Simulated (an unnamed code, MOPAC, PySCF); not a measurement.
Gas-phase reaction in SMILES: CCCl → [CH2]CCl + H atom (the C-H bond breaks)

Wanted: bond dissociation energy (enthalpy at 298 K), in kcal/mol. Terms: frozen cores in correlated levels; PM7 with its own dispersion and hydrogen-bond terms; no dispersion term unless named; non-relativistic; UHF or UKS for open shells; no spin-orbit coupling; six Cartesian d functions in 6-31G* and its kin unless marked 5d. CBS marks a two-point X^-3 extrapolation of the correlation energy; Hartree-Fock from the larger set. [CCSD(T)-MP2]/basis is that difference in the basis named. First-principles rows: single points at B3LYP-D3(BJ) geometries (unnamed code), with unscaled harmonic terms from B3LYP/6-31G* at its own minima. Semi-empirical rows: MOPAC heats of formation at their own minima for 298 K.

```tsv
species	coefficient	E at B3LYP/6-31G* (unnamed code), Eh	E at M06-2X/def2-TZVPD (PySCF), Eh	H(298 K) - E, kcal/mol	heat of formation at PM7 (MOPAC), kcal/mol
CCCl	-1	-539.42612	-539.40946	45.23	-25.53
[CH2]CCl	+1	-538.75530	-538.73959	36.15	10.14
H atom	+1	-0.50027	-0.49815	1.48	52.10
```

Coupled cluster (unnamed code) is a level with limits of its own, used here on species with T1 under 0.025 (0.045 for open shells) and stable references: RI-MP2/CBS(cc-pV(T+d)Z,cc-pV(Q+d)Z)+[CCSD(T)-MP2]/cc-pV(T+d)Z. Value to compare with, RI-MP2/CBS(cc-pV(T+d)Z,cc-pV(Q+d)Z)+[CCSD(T)-MP2]/cc-pV(T+d)Z (unnamed code): 102.3 kcal/mol. 1 Eh = 627.5095 kcal/mol.

Task: Compute it at each level from the table, and compare with RI-MP2/CBS(cc-pV(T+d)Z,cc-pV(Q+d)Z)+[CCSD(T)-MP2]/cc-pV(T+d)Z (unnamed code).

Result: 
- B3LYP/6-31G*: the sum of coefficient times E is 0.17055 Eh, or 107.02 kcal/mol; the thermal terms add -7.60. Result: 99.4 kcal/mol. Its difference against RI-MP2/CBS(cc-pV(T+d)Z,cc-pV(Q+d)Z)+[CCSD(T)-MP2]/cc-pV(T+d)Z (unnamed code) is -2.9 kcal/mol.
- M06-2X/def2-TZVPD: the sum of coefficient times E is 0.17172 Eh, or 107.76 kcal/mol; the thermal terms add -7.60. Result: 100.2 kcal/mol. Its difference against RI-MP2/CBS(cc-pV(T+d)Z,cc-pV(Q+d)Z)+[CCSD(T)-MP2]/cc-pV(T+d)Z (unnamed code) is -2.1 kcal/mol.
- PM7: the sum of coefficient times heat of formation is 87.77 kcal/mol; it needs no thermal term. Its difference against RI-MP2/CBS(cc-pV(T+d)Z,cc-pV(Q+d)Z)+[CCSD(T)-MP2]/cc-pV(T+d)Z (unnamed code) is -14.5 kcal/mol.
